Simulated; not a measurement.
in.yaml

```yaml
crystal:
  periodic: [false, false, false]
  atoms:
    - {symbol: Al, position_ang: [0.000000, -0.100474, 1.318581]}
    - {symbol: Na, position_ang: [0.000000, 0.057583, -1.652951]}
    - {symbol: H, position_ang: [0.000000, 1.376207, 2.404537]}
basis:
  gaussian: {orbitals: def2-SVP}
magnetization: {spin_polarized: false, initial_magnetization: 1}
correlation: {method: fic_mrcisd_q_relaxed, electrons: outside_noble_gas, active_space: {window: {electrons: 1, orbitals: 5}}}
```

```sh
$ dft run in.yaml --threads 1 --pin off --events-out ev --progress --plain --max-ram 2393MiB
```

Output:

```
346 factors; integrals over basis functions are off by at most 1.1e-3 eV
mean field evaluation 1: about -10997.2967 eV, gradient 6.4e0 eV
mean field evaluation 2: about -10997.3071 eV, gradient 6.5e0 eV
mean field evaluation 4: about -10997.7312 eV, gradient 5.6e-1 eV
mean field evaluation 8: about -10997.7394 eV, gradient 2.0e-1 eV
mean field evaluation 16: about -10997.7463 eV, gradient 2.2e-6 eV
mean field evaluation 32: about -10997.1406 eV, gradient 3.7e-3 eV
mean field evaluation 64: about -10997.7204 eV, gradient 3.5e-1 eV
mean field evaluation 96: about -10997.7394 eV, gradient 5.2e-1 eV
mean field -10997.74628606 eV, -404.1597214727 hartree, gradient 2.2e-6 eV, S^2 0.750000; 11 other end points of the search recorded, 0 dependent functions left out
reference -10997.74628606 eV, -404.1597214727 hartree; 13, 12 occupied and 25, 26 virtual orbitals, 346 factors
state -10997.74628606 eV, -404.1597214727 hartree
contracted CI cycle   1: correlation 0.00000000 eV, 0.0000000000 hartree, residual 8.66e0 eV
contracted CI cycle   2: correlation -1.97458162 eV, -0.0725645362 hartree, residual 1.56e0 eV
contracted CI cycle   3: correlation -2.06854975 eV, -0.0760178012 hartree, residual 5.16e-1 eV
contracted CI cycle   4: correlation -2.07922960 eV, -0.0764102784 hartree, residual 1.99e-1 eV
contracted CI cycle   5: correlation -2.08091957 eV, -0.0764723839 hartree, residual 7.08e-2 eV
contracted CI cycle   6: correlation -2.08110927 eV, -0.0764793552 hartree, residual 2.45e-2 eV
contracted CI cycle   7: correlation -2.08113355 eV, -0.0764802472 hartree, residual 9.44e-3 eV
contracted CI cycle   8: correlation -2.08113747 eV, -0.0764803914 hartree, residual 4.27e-3 eV
contracted CI cycle   9: correlation -2.08113817 eV, -0.0764804169 hartree, residual 1.66e-3 eV
contracted CI cycle  10: correlation -2.08113827 eV, -0.0764804208 hartree, residual 6.15e-4 eV
state -10997.74628606 eV, -404.1597214727 hartree; corrected -11000.01063234 eV, -404.2429346636 hartree
WARN: 4 active orbitals are nearly empty or full. The corrections depend on them more than the energy does, and are more stable in an active space without them
Total energy: -11000.01063234 eV, -404.2429346636 hartree
```

Ran on 1 thread of AMD EPYC 7B13, shared host: 1.9 s wall, 0.11 GiB peak host memory.
